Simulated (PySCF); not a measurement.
**Core-level binding energies of ethyl vinyl ether**

Ethyl vinyl ether, C4H8O.
Geometry (PBE0-D3(BJ)/def2-SVP, Å), atoms numbered from 1 in this order:
```xyz
13
C4H8O angstrom
C      2.1956    0.0099   -0.4129
C      1.4402    0.7053    0.4458
O      0.1145    0.6344    0.6312
C     -0.6121   -0.2740   -0.1637
C     -2.0689   -0.1799    0.2147
H      1.7943   -0.7364   -1.0998
H      3.2702    0.1930   -0.4337
H      1.8783    1.4473    1.1209
H     -0.4614   -0.0334   -1.2333
H     -0.2246   -1.2984   -0.0048
H     -2.6664   -0.8819   -0.3849
H     -2.2098   -0.4232    1.2780
H     -2.4500    0.8373    0.0424
```

Level of theory: delta-SCF UKS SCAN, pcX-2 on the ionised atom, pcseg-1 elsewhere, spin-free X2C (PySCF 2.14.0). Vertical ΔSCF values, vacuum level as zero.

Q: Give the core binding energies atom by atom.

A: 
| atom(s) | bonded to | level | binding energy (eV) | above the level's lowest (eV) | count |
| --- | --- | --- | --- | --- | --- |
| O3 | 2 C | O 1s | 538.93 | 0.00 | 1 |
| C4 | O, C and 2 H | C 1s | 292.38 | +2.55 | 1 |
| C2 | O, C (double bond) and H | C 1s | 292.01 | +2.18 | 1 |
| C5 | C and 3 H | C 1s | 290.93 | +1.10 | 1 |
| C1 | C (double bond) and 2 H | C 1s | 289.83 | 0.00 | 1 |

Lowest listed C 1s: C1, bonded to C (double bond) and 2 H. Highest, 2.55 eV above it: C4, bonded to O, C and 2 H. Summing the Pauling electronegativity differences to the bonded atoms, each weighted by its formal bond order, gives -0.70 for the lowest site and +0.19 for the highest; the largest sum, +0.54, belongs to C2, 0.37 eV below the top. The smallest sum, -1.05, belongs to C5, 1.10 eV above the lowest.

Q: Which photon energy gives electrons from C 1s of C2 a kinetic energy of 100 eV, and what is their de Broglie wavelength?

A: hν = 292.01 + 100 = 392.01 eV, recoil neglected; λ = 12.264 Å/√(E/eV) = 1.23 Å.

Q: Which effective nuclear charge Zeff reproduces each element's mean 1s value in the hydrogen-like formula E = 13.606 eV × Zeff²?

A: C (Z = 6): mean 291.3 eV, Zeff = 4.63, Z − Zeff = 1.37; O (Z = 8): mean 538.9 eV, Zeff = 6.29, Z − Zeff = 1.71. Means run over the listed sites, weighted by atom count.

Geometry: PBE0-D3(BJ)/def2-SVP, one conformer, isolated molecule.

Timing: the PySCF run behind this (13 atoms in its input) took 28 s of wall time on one thread (processor not recorded).
